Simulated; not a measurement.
**2H MoSe2: smallest direct gap on the k points sampled by level of theory**

No measured value is used here.

```json
[
 {"level (code)": "LDA+SOC", "value (eV)": "1.38", "cell (Å³/atom)": "20.18"},
 {"level (code)": "PBEsol+SOC", "value (eV)": "1.39", "cell (Å³/atom)": "20.18"},
 {"level (code)": "revPBE", "value (eV)": "1.39", "cell (Å³/atom)": "30.55"},
 {"level (code)": "rVV10", "value (eV)": "1.31", "cell (Å³/atom)": "21.33"},
 {"level (code)": "HSE06+SOC", "value (eV)": "1.79", "cell (Å³/atom)": "20.18"}
]
```

At these levels the smallest gap is indirect and lower: LDA+SOC 0.76, PBEsol+SOC 0.78, rVV10 0.80, HSE06+SOC 1.30 eV. Computed values are for a static lattice. Spin–orbit coupling is included only where a level's name says +SOC; with heavier elements it mostly lowers gaps and can invert bands. The crystal itself was run without spin with revPBE, rVV10; a magnetic state was not tried in these runs. revPBE: for a layered or molecular solid the relaxed cell lies over 5 % above the published volume, where the minimum can be shallow. revPBE: the cell comes from a level without a dispersion term, which matters for the spacing of layers, chains or molecules. Values are at the measured cell; revPBE at the level's own equilibrium cell; rVV10 at the level's own equilibrium cell. Cutoffs and k meshes differ between the levels. The program's density-functional and Hartree–Fock values are scalar-relativistic unless marked +SOC, with PAW data made under PBE.

The program is a quantum-chemistry and plane-wave code.
